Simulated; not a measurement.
Input for the program: R-wB97M-V/def2-TZVPPD on C2H6O (SMILES COC) with ghost functions, monomers drawn apart or pushed together. Files ending in .json are basis or fitting sets from the Basis Set Exchange.

Input:
```yaml
crystal:
  periodic: [false, false, false]
  atoms:
    - {symbol: C, position_ang: [0.11194107, -1.41652849, 3.61752183]}
    - {symbol: O, position_ang: [-0.08204502, -0.16553993, 2.98452996]}
    - {symbol: C, position_ang: [-0.02951957, 0.92700416, 3.88277791]}
    - {symbol: H, position_ang: [-0.66478920, -1.60155926, 4.36824595]}
    - {symbol: H, position_ang: [1.09342535, -1.46431477, 4.10304442]}
    - {symbol: H, position_ang: [0.05537633, -2.18393541, 2.84744017]}
    - {symbol: H, position_ang: [-0.81213927, 0.84627577, 4.64575055]}
    - {symbol: H, position_ang: [-0.18786199, 1.83427986, 3.30233728]}
    - {symbol: H, position_ang: [0.94601174, 0.98207122, 4.37940290]}
basis:
  gaussian:
    orbitals: def2-TZVPPD.json
    ghost_atoms:
      - {symbol: C, position_ang: [-0.29343518, 0.18842757, -0.30607764]}
      - {symbol: N, position_ang: [-0.36187379, 0.30994277, -1.44479654]}
      - {symbol: H, position_ang: [-0.22674346, 0.07381931, 0.76549733]}
hamiltonian:
  xc: {name: wB97M-V}
scf: {lower_state_search: off}
```

The head of its log:

```
WARN dft: RAYON_NUM_THREADS=1 ignored (pool sized by the plan → 1); use --threads N
Functional definition: wB97M-V
these checks for a lower state are left out or cut short: stability, starts, cluster_reference, orbital_swaps, neighbouring_geometries, increment
integrals: 0.29 GiB planned
1271 factors; their error is unknown
integrals: 0.32 GiB planned
410 factors; integrals over basis functions are off by at most 5.5e-5 eV
mean field: 1.78 GiB planned
mean field evaluation 1: about -4215.1250 eV, gradient 3.8e1 eV
mean field evaluation 2: about -4215.9882 eV, gradient 3.4e1 eV
```

Predict the final total energy.

-155.0103 hartree.
